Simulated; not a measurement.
The input, for the program:

```yaml
crystal:
  periodic: [false, false, false]
  atoms:
    - {symbol: B, position_ang: [0.000000, 0.000000, 0.000000]}
    - {symbol: C, position_ang: [0.000000, 0.000000, 1.849000]}
basis:
  gaussian: {orbitals: cc-pVDZ, occupation: {up: {"A1": 4, "B1": 1, "B2": 1}, down: {"A1": 4, "B2": 1}}}
magnetization: {spin_polarized: false, initial_magnetization: 1}
correlation: {method: fci, electrons: outside_noble_gas}
```

```sh
$ dft run in.yaml --threads 1 --pin off --events-out ev --progress --plain --max-ram 2393MiB
```

**Question.** Roughly how long does this take on 1 thread of Arm Neoverse V2, shared host, and how much host memory?

**Answer.** 67 s wall and 0.94 GiB.

```
496 factors; integrals over basis functions are off by at most 1.1e-7 eV
mean field evaluation 1: about -1690.8736 eV, gradient 1.2e1 eV
mean field evaluation 2: about -1691.6947 eV, gradient 2.3e0 eV
mean field evaluation 4: about -1691.7383 eV, gradient 1.4e-1 eV
mean field evaluation 8: about -1691.7390 eV, gradient 2.5e-5 eV
mean field -1691.73901474 eV, -62.1702620899 hartree, gradient 2.9e-6 eV, S^2 0.750000; 0 other end points of the search recorded, 0 dependent functions left out
mean field evaluation 16: about -1691.9109 eV, gradient 1.6e0 eV
unrestricted determinant -1694.10419042 eV, -62.2571806928 hartree, S^2 2.3808
2 core orbitals not correlated: weight in the atoms' cores, before any rotation towards them, 1.000 or more for the frozen orbitals, at most 0.000 for the correlated occupied ones
reference -1691.73901474 eV, -62.1702620899 hartree; 4, 3 occupied and 22, 23 virtual orbitals, 496 factors
state -1698.74371983 eV, -62.4276802538 hartree
Total energy: -1698.74371983 eV, -62.4276802538 hartree
```
